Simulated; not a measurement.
System: C₄H₁₁N, net charge 0, singlet state. 
Coordinates optimised at B3LYP-D3(BJ)/def2-TZVP:
SMILES: CC(C)CN
```xyz
16

C     -0.5406     1.4147    -0.4861
C     -0.4370    -0.1024    -0.3421
C     -1.7509    -0.7054     0.1527
C      0.7153    -0.5036     0.5818
N      2.0085    -0.0695     0.0502
H      0.4089     1.8407    -0.8072
H     -0.8069     1.8704     0.4723
H     -1.3112     1.6883    -1.2100
H     -0.2218    -0.5262    -1.3321
H     -1.6958    -1.7945     0.2146
H     -2.5765    -0.4477    -0.5132
H     -1.9992    -0.3262     1.1481
H      0.6618    -1.5880     0.7602
H      0.5734    -0.0179     1.5525
H      2.2373    -0.5890    -0.7901
H      2.7505    -0.2429     0.7170
```
Charge 0, spin multiplicity 1.


Wanted: enthalpy of formation at 298 K (from the atomisation energy, B3LYP-D3(BJ)/def2-TZVP harmonic zero-point and thermal terms from the program, and the atoms' enthalpies of formation in the G2/97 table; no spin-orbit terms, and no core term in the frozen-core levels), in kcal/mol. Valence correlation only, unless marked. Open shells are spin-unrestricted. Spin-orbit coupling is left out. Non-relativistic. The coupled-cluster limit lacks core correlation, which all-electron functionals hold. CBS(X,Y): correlation extrapolated as X^-3; Hartree-Fock from the larger set.

```csv
level,program,enthalpy of formation at 298 K (kcal/mol),minus last row
HF/6-31G,unnamed code,409.8,430.5
PBE-D3(BJ)/def2-TZVPD,unnamed code + dftd3,-47.8,-27.1
PBE-D4/def2-TZVPD,unnamed code + dftd4,-47.1,-26.4
r2SCAN0-D4/def2-TZVPD,unnamed code + dftd4,-6.2,14.5
RI-MP2/cc-pVQZ,unnamed code,-18.9,1.8
CCSD/6-31G,unnamed code,185.5,206.2
"CCSD(T)/CBS(cc-pVTZ,cc-pVQZ)",unnamed code,-20.7,0.0
```
